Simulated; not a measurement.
A run for the program: U-B3LYP/cc-pVTZ on BF3 (SMILES FB(F)F), a point of a bond scan (R = 2.302 Å).

Input:
```yaml
crystal:
  periodic: [false, false, false]
  atoms:
    - {symbol: F, position_ang: [2.06708850, -1.00926457, 0.09711718]}
    - {symbol: B, position_ang: [0.00000000, 0.00000000, -0.00000000]}
    - {symbol: F, position_ang: [-1.08952367, -0.73571051, -0.05074311]}
    - {symbol: F, position_ang: [-0.09166976, 1.31243313, -0.00475242]}
basis:
  gaussian:
    orbitals: cc-pVTZ
hamiltonian:
  xc: {name: B3LYP}
magnetization: {spin_polarized: true, initial_magnetization: 0}
```

Program output:

```
WARN dft: RAYON_NUM_THREADS=2 ignored (pool sized by the plan → 2); use --threads N
Functional definition: B3LYP
integrals: 0.03 GiB planned
650 factors; their error is unknown
mean field: 0.40 GiB planned
mean field evaluation 1: about -8824.2908 eV, gradient 4.2e1 eV
mean field evaluation 2: about -8675.6042 eV, gradient 1.6e2 eV
mean field evaluation 4: about -8830.1844 eV, gradient 1.1e1 eV
mean field evaluation 8: about -8830.4576 eV, gradient 7.2e-2 eV
mean field evaluation 16: about -8830.4518 eV, gradient 4.4e-5 eV
mean field -8830.45181405 eV, -324.5131186710 hartree, gradient 6.1e-6 eV, S^2 0.000000; 1 other end points of the search recorded, 0 dependent functions left out
reference -8830.45198685 eV, -324.5131250214 hartree; 16, 16 occupied and 104, 104 virtual orbitals, 650 factors
Total energy: -8830.45198685 eV, -324.5131250214 hartree
```

The run converged.

Cost: around 4 core-seconds (rough).
